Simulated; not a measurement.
Job for the program: FCI/cc-pVTZ on Li2, a point of a bond scan (R = 2.178 Å).

Input:
```yaml
crystal:
  periodic: [false, false, false]
  atoms:
    - {symbol: Li, position_ang: [-0.00000000, -0.00000000, -1.36104515]}
    - {symbol: Li, position_ang: [0.00000000, 0.00000000, 0.81662709]}
basis:
  gaussian:
    orbitals: cc-pVTZ
magnetization: {spin_polarized: false}
correlation: {method: fci, electrons: outside_noble_gas}
```

The head of its log:

```
WARN dft: RAYON_NUM_THREADS=2 ignored (pool sized by the plan → 2); use --threads N
Functional definition: HF
integrals: 0.04 GiB planned
641 factors; integrals over basis functions are off by at most 1.2e-7 eV
mean field: 0.09 GiB planned
mean field evaluation 1: about -404.2081 eV, gradient 2.2e0 eV
mean field evaluation 2: about -404.2080 eV, gradient 2.2e0 eV
mean field evaluation 4: about -404.2729 eV, gradient 9.3e-2 eV
mean field evaluation 8: about -404.2731 eV, gradient 2.5e-7 eV
mean field -404.27309130 eV, -14.8567620790 hartree, gradient 6.0e-6 eV, S^2 0.000000; 0 other end points of the search recorded, 0 dependent functions left out; unrestricted orbitals would lower it
2 core orbitals not correlated
reference -404.27309130 eV, -14.8567620790 hartree; 1, 1 occupied and 57, 57 virtual orbitals, 641 factors
```

Give the final energy of this run.

-14.8920 hartree.
